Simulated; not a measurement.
## What each level of theory costs: C3H4O3, SMILES O=C1OCCO1, on Neoverse N1 cores, threads left to the program

All times were clocked for whole runs of the program, start-up included, one run at a time with no other job on the machine: an Arm Neoverse N1 node (56 of its 64 cores, memory capped at 64 GiB); an Intel Xeon 6975P-C node (Granite Rapids, 96 cores, 192 hardware threads, 360 GiB); a node with eight NVIDIA H100 80GB cards and 96 AMD EPYC 7R13 cores; a node with four NVIDIA GB300 Max-Q cards and 144 Grace (Neoverse V2) cores; a node with four NVIDIA GB200 cards and 144 Grace (Neoverse V2) cores. System services beside the runs took up to 5 cores. Precision is the program's default, which works at lower precision where that pays. The program fits or factors the two-electron integrals of a Gaussian basis by default.

The first rung is HF.

Commands are shown without the flags for output files and display.

| Item | Value |
| --- | --- |
| atoms | 10 |
| electrons | 46 |
| basis | aug-cc-pvdz |
| basis functions | 174 |

The input file:

```yaml
crystal:
  periodic: [false, false, false]
  atoms:
    - { symbol: O, position_ang: [2.6900, -0.1300, -0.0200] }
    - { symbol: C, position_ang: [1.4700, -0.0700, -0.0100] }
    - { symbol: O, position_ang: [0.6500, -1.0800, 0.4100] }
    - { symbol: C, position_ang: [-0.6600, -0.7100, 0.0300] }
    - { symbol: C, position_ang: [-0.5900, 0.7800, -0.0200] }
    - { symbol: O, position_ang: [0.7500, 1.0100, -0.4200] }
    - { symbol: H, position_ang: [-1.4000, -1.0700, 0.7600] }
    - { symbol: H, position_ang: [-0.8800, -1.1600, -0.9500] }
    - { symbol: H, position_ang: [-1.2900, 1.2100, -0.7400] }
    - { symbol: H, position_ang: [-0.7500, 1.2400, 0.9600] }
basis:
  gaussian: { orbitals: aug-cc-pvdz }
hamiltonian: { xc: hf }
```

Command for every rung:

```bash
taskset -c 8-63 dft run input.yaml --backend cpu --max-ram 64GiB
```

Lines that stand in the other rungs' inputs in place of, or beside, those above:

```yaml
# PBE
hamiltonian: { xc: pbe }
# r2SCAN
hamiltonian: { xc: r2scan }
# PBE0
hamiltonian: { xc: pbe0 }
# wB97M-V
hamiltonian: { xc: { name: wB97M-V } }
# MP2
correlation: { method: mp2 }
# (no hamiltonian line)
# RPA on PBE0
hamiltonian: { xc: pbe0 }
correlation: { method: rpa }
# CCSD(T)
correlation: { method: ccsd_t }
# (no hamiltonian line)
```

| level | wall time | against HF | SCF iterations | threads | host memory (GiB) |
| --- | --- | --- | --- | --- | --- |
| HF | 0.46 s | 1.0 | 13 | 56 | 0.37 |
| PBE0 | 0.77 s | 1.7 | 16 | 56 | 0.47 |
| PBE | 0.77 s | 1.7 | 19 | 56 | 0.40 |
| MP2 | 0.90 s | 2.0 | 14 | 56 | 0.56 |
| r2SCAN | 1.3 s | 2.9 | 19 | 56 | 0.49 |
| wB97M-V | 2.1 s | 4.5 | 18 | 56 | 0.76 |
| CCSD(T) | 9.1 s | 20 | 22 | 56 | 2.4 |

SCF iterations count the mean-field evaluations of all starts and steps, without the stability tests. Correlated methods freeze the cores.

The first rung takes under a second, so the ratios are rough.

The same inputs on other machines (Xeon 6975P-C cores, threads left to the program: dft run input.yaml --backend cpu; 1 × H100: dft run input.yaml --backend cuda --devices 1; 1 × GB300: dft run input.yaml --backend cuda --devices 1; 1 × GB200: dft run input.yaml --backend cuda --devices 1):

```csv
level,Xeon 6975P-C cores,1 × H100,1 × GB300,1 × GB200
CCSD(T),,2.4 s,2.9 s,2.6 s
HF,0.29 s,1.5 s,1.7 s,1.7 s
MP2,0.65 s,1.6 s,1.9 s,1.8 s
PBE,0.38 s,1.8 s,2.6 s,2.3 s
PBE0,0.42 s,1.7 s,2.4 s,2.0 s
RPA on PBE0,,2.2 s,3.1 s,2.8 s
r2SCAN,0.55 s,1.8 s,2.9 s,2.1 s
wB97M-V,,2.2 s,4.3 s,2.8 s
```

Q: How long does RPA on PBE0 take on Neoverse N1 cores, threads left to the program?

A: 1.6 s, 3.5 times the first rung; peak host memory 0.68 GiB.
